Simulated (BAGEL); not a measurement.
**NF3 (nitrogen trifluoride) at FCI/STO-3G (density fitting with cc-pvqz-jkfit)**

Aim: the vertical ionisation energy of NF3 (nitrogen trifluoride) at FCI/STO-3G (density fitting with cc-pvqz-jkfit), from 2 runs. 

The results are computed with BAGEL 1.2.2.

2 further runs of the same task are left out: 2 set aside as unsound or not needed.

## 1. The system as given

The species is NF3 (4 atoms), meant as a singlet with charge 0. SMILES: `FN(F)F`. The coordinates come from a PBE0-D4/def2-TZVP relaxation.

Bond lengths: F1–N2 1.360 Å, N2–F3 1.360 Å, N2–F4 1.360 Å. Angles: F1–N2–F3 102.1°, F1–N2–F4 102.1°, F3–N2–F4 102.1°.

## 2. The energy at FCI/STO-3G (density fitting with cc-pvqz-jkfit)

The input, calc.json:

```json
{ "bagel" : [

{
  "title" : "molecule",
  "basis" : "sto-3g",
  "df_basis" : "cc-pvqz-jkfit",
  "angstrom" : true,
  "geometry" : [
    { "atom" : "F", "xyz" : [       0.614010,       0.000340,       1.066930 ] },
    { "atom" : "N", "xyz" : [       0.353420,      -0.074150,      -0.266250 ] },
    { "atom" : "F", "xyz" : [      -0.636280,      -1.006490,      -0.312240 ] },
    { "atom" : "F", "xyz" : [      -0.331150,       1.080310,      -0.488440 ] }
  ]
},

{
  "title" : "hf"
},

{
  "title" : "fci",
  "nstate" : 1,
  "ncore" : 4
}

]}
```

Started as:

```console
BAGEL_NUM_THREADS=1 BAGEL calc.json > calc.out
```

Log:

```text
* using 1 threads per process

  ===============================================================
  ===============================================================

  *** Geometry ***

  { "atom" : "F", "xyz" : [      1.160311,      0.000643,      2.016205 ] },
  { "atom" : "N", "xyz" : [      0.667867,     -0.140123,     -0.503140 ] },
  { "atom" : "F", "xyz" : [     -1.202395,     -1.901990,     -0.590048 ] },
  { "atom" : "F", "xyz" : [     -0.625783,      2.041490,     -0.923018 ] },

  Number of auxiliary basis functions:      424

  Since a DF basis is specified, we compute 2- and 3-index integrals:
    o Being stored without compression. Storage requirement is 0.001 GB

  Number of basis functions:       20
  Number of electrons      :       34

    * METHOD: MOLECULE                             0.11

  *** RHF ***

  === Nuclear Repulsion ===
   134.2760595804

      * DIIS with orbital gradients will be used.

  === RHF iteration (sto-3g) ===
      0       -347.55264846          0.04254529           0.01
      1       -347.72894278          0.01571552           0.01
      2       -347.75014719          0.00247568           0.01
      3       -347.75220137          0.00025200           0.01
      4       -347.75222174          0.00007714           0.01
      5       -347.75222408          0.00001769           0.01
      6       -347.75222419          0.00000409           0.01
      7       -347.75222419          0.00000110           0.01
      8       -347.75222419          0.00000005           0.01
      9       -347.75222419          0.00000001           0.01
    * SCF iteration converged.

    * Permanent dipole moment:
           (    0.121430,    -0.025490,    -0.091489) a.u.

    * METHOD: HF                                   0.11

  ---------------------------
        FCI calculation
  ---------------------------

  Performs exactly the same way as Knowles & Handy 1984 CPL

  o alpha-beta strings
      length:          1120
  o size of the space
      determinant space:  313600
      spin-adapted space: 95200

  o single displacement lists (alpha)
      length:         29120
  o single displacement lists (beta)
      length:         29120

     guess   0:   closed 1111111111111...     open ................

  === FCI iteration ===

      0  0      -347.75222419     9.01e-04      1.03
      1  0      -347.87758772     3.73e-04      0.99
      2  0      -347.89210034     1.83e-04      1.01
      3  0      -347.89499379     8.83e-05      0.99
      4  0      -347.89560032     4.60e-05      0.98
      5  0      -347.89575305     2.51e-05      1.01
      6  0      -347.89579994     1.35e-05      1.00
      7  0      -347.89581310     6.50e-06      1.00
      8  0      -347.89581638     2.71e-06      0.99
      9  0      -347.89581693     1.24e-06      1.02
     10  0      -347.89581705     5.48e-07      1.02
     11  0      -347.89581707     2.64e-07      1.00
     12  0      -347.89581708     1.15e-07      1.01
     13  0      -347.89581708     5.92e-08      1.01
     14  0      -347.89581708     2.36e-08      1.01
     15  0      -347.89581708     9.89e-09      1.00
     16  0      -347.89581708     4.29e-09      1.01
     17  0      -347.89581708     1.95e-09      1.02
     18  0      -347.89581708     9.47e-10      1.02
     19  0      -347.89581708     4.51e-10      1.01
    ** throwing out 1 trial vectors **
     20  0      -347.89581708     2.15e-10      1.02
    ** throwing out 1 trial vectors **
     21  0 *    -347.89581708     9.39e-11      0.94

     * ci vector, state   0, <S^2> = 0.0000
       2222222222222...    -0.9519698866

    * METHOD: FCI                                 22.33

  ===============================================================
```

Run time: 23 s. Hardware: 1 thread of Arm Neoverse V1, shared host; peak memory 0.8 GiB.

## 3. The doublet cation at the same level

The input, job.json:

```json
{ "bagel": [

{
  "title": "molecule",
  "basis": "sto-3g",
  "df_basis": "cc-pvqz-jkfit",
  "angstrom": true,
  "geometry": [
    { "atom": "F", "xyz": [    0.614010,    0.000340,    1.066930 ] },
    { "atom": "N", "xyz": [    0.353420,   -0.074150,   -0.266250 ] },
    { "atom": "F", "xyz": [   -0.636280,   -1.006490,   -0.312240 ] },
    { "atom": "F", "xyz": [   -0.331150,    1.080310,   -0.488440 ] }
  ]
},
{ "title": "hf", "charge": 2 },
{ "title": "fci", "nstate": 1, "charge": 1, "ncore": 4, "nspin": 1 }

]}
```

Started as:

```console
BAGEL_NUM_THREADS=1 BAGEL job.json > job.out
```

Log:

```text
* using 1 threads per process

  ===============================================================
  ===============================================================

  *** Geometry ***

  { "atom" : "F", "xyz" : [      1.160311,      0.000643,      2.016205 ] },
  { "atom" : "N", "xyz" : [      0.667867,     -0.140123,     -0.503140 ] },
  { "atom" : "F", "xyz" : [     -1.202395,     -1.901990,     -0.590048 ] },
  { "atom" : "F", "xyz" : [     -0.625783,      2.041490,     -0.923018 ] },

  Number of auxiliary basis functions:      424

  Since a DF basis is specified, we compute 2- and 3-index integrals:
    o Being stored without compression. Storage requirement is 0.001 GB

  Number of basis functions:       20
  Number of electrons      :       34

    * METHOD: MOLECULE                             0.11

  *** RHF ***

  === Nuclear Repulsion ===
   134.2760595804

      * DIIS with orbital gradients will be used.

  === RHF iteration (sto-3g) ===
      0       -346.03495700          0.07472965           0.01
      1       -346.23664086          0.06364508           0.01
      2       -346.53201211          0.00466370           0.01
[... 10 lines of this table left out ...]
     13       -346.54012101          0.00000001           0.01
    * SCF iteration converged.

    * Permanent dipole moment:
           (   -0.350746,     0.073606,     0.264231) a.u.

    * METHOD: HF                                   0.13

  ---------------------------
        FCI calculation
  ---------------------------

  Performs exactly the same way as Knowles & Handy 1984 CPL

  o alpha-beta strings
      length:          2380
  o size of the space
      determinant space:  1019200
      spin-adapted space: 495040

  o single displacement lists (alpha)
      length:         29120
  o single displacement lists (beta)
      length:        109200

     guess   0:   closed 111111111111....     open ............1...

  === FCI iteration ===

      0  0      -347.35753677     6.10e-04      3.15
      1  0      -347.52761428     3.31e-04      3.14
      2  0      -347.57175350     1.73e-04      3.20
[... 16 lines of this table left out ...]
     19  0      -347.58761762     4.67e-08      3.25
    ** throwing out 1 trial vectors **
     20  0      -347.58761762     4.34e-08      3.26
    ** throwing out 1 trial vectors **
     21  0      -347.58761762     3.49e-08      3.29
    ** throwing out 1 trial vectors **
     22  0      -347.58761762     2.46e-08      3.21
    ** throwing out 1 trial vectors **
     23  0      -347.58761762     1.47e-08      3.30
    ** throwing out 1 trial vectors **
     24  0      -347.58761762     8.06e-09      3.30
    ** throwing out 1 trial vectors **
     25  0      -347.58761762     4.60e-09      3.35
    ** throwing out 1 trial vectors **
     26  0      -347.58761762     2.71e-09      3.36
    ** throwing out 1 trial vectors **
     27  0      -347.58761762     1.64e-09      3.39
    ** throwing out 1 trial vectors **
     28  0      -347.58761762     1.13e-09      3.38
    ** throwing out 1 trial vectors **
     29  0      -347.58761762     7.99e-10      3.36
    ** throwing out 1 trial vectors **
     30  0      -347.58761762     6.02e-10      3.27
    ** throwing out 1 trial vectors **
     31  0      -347.58761762     4.49e-10      3.23
    ** throwing out 1 trial vectors **
     32  0      -347.58761762     3.06e-10      3.29
    ** throwing out 1 trial vectors **
     33  0      -347.58761762     2.07e-10      3.28
    ** throwing out 1 trial vectors **
     34  0      -347.58761762     1.28e-10      3.27
    ** throwing out 1 trial vectors **
     35  0 *    -347.58761762     7.64e-11      3.01

     * ci vector, state   0, <S^2> = 0.7500
       222222222222a...     0.9045198345
       222222222b22aa..     0.0829245303
       22222222b222a.a.     0.0829154966
       222222222a22ab..    -0.0659832408
       22222222a222a.b.    -0.0659763315
       222222b22222a..a    -0.0646954566
       2222222222b2aa..     0.0586887348
       22222222222ba.a.    -0.0586834699
       2222222222a2ba..     0.0540939103
       22222222222ab.a.    -0.0540883957
       222a222222222...    -0.0532510148

    * METHOD: FCI                                117.77

  ===============================================================
```

Run time: 2 min. Hardware: 1 thread of Arm Neoverse V1, shared host; peak memory 2.5 GiB.

## 4. What came out

Level: FCI/STO-3G (density fitting with cc-pvqz-jkfit), 4 core orbitals frozen.

| quantity | value |
| --- | --- |
| singlet NF3: total energy | -347.89582 Eh |
| doublet cation: total energy | -347.58762 Eh |
| vertical ionisation energy (to the doublet cation) | 8.387 eV |

What this shows: Removing an electron at fixed nuclei costs 8.39 eV (809 kJ/mol). In a minimal basis such a difference can be off by several eV, whatever the method.
